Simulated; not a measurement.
Relative stability

Two relaxed structures of C2H3OS (charge -1), closed shell (PBE0-D4/def2-TZVPD; forces vanish, vibrations not checked).

A:

```tsv
atom	x (Å)	y (Å)	z (Å)
C1	0.2488	0.5433	-0.0062
C2	0.6539	-0.5931	0.8882
S3	-0.2772	-1.9609	0.6783
O4	-0.8286	0.3831	-0.9087
H5	1.1574	0.8242	-0.5653
H6	0.0422	1.3944	0.6646
H7	-1.1082	-0.5466	-0.7310
```

B:

C1  (0.597, 0.231, 0.561)
C2  (0.198, -0.633, -0.399)
S3  (-0.280, -2.263, -0.232)
O4  (-0.201, -2.671, 1.248)
H5  (0.877, 1.250, 0.316)
H6  (0.642, -0.090, 1.596)
H7  (0.148, -0.323, -1.445)
(Å)

Basis: def2-TZVPPD; cores frozen in the correlated methods. B3LYP uses VWN-RPA correlation.

Which structure is lower at CCSD(T), and by how much? (An estimate is asked for; the value comes from the calculation.)

By the calculation: B, by 15.49 kcal/mol (electronic energy, against the other). By their contacts, A is C₂H₃OS ([OH][CH2][C][S]), total charge -1 and B is C₂H₃OS ([CH2][CH][S][O]), total charge -1.

All methods give the same order:

| method | E(B) − E(A) (kcal/mol) |
| --- | --- |
| PBE-D4 | -22.61 |
| r2SCAN-D4 | -22.42 |
| PBE0-D4 | -19.82 |
| B3LYP-D4 | -21.32 |
| wB97M-V | -16.62 |
| HF | -12.32 |
| MP2 | -19.60 |
| CCSD | -14.74 |
| CCSD(T) | -15.49 |

No T1 diagnostic of these runs exceeds 0.021. The restricted Hartree–Fock reference is unstable towards an unrestricted one at one or more of these structures.

Labels in which every atom is bracketed show which atoms are joined, not bond orders.

For scale, one of the runs: CCSD(T)/def2-TZVPPD, 216 basis functions, launched by `dft run in.yaml --threads 2 --pin off --events-out ev --progress --plain --max-ram 4352MiB`. The run took 81 s on 2 CPU threads of an Arm Neoverse V2 (shared host), with 3.2 GiB of host memory at its peak.
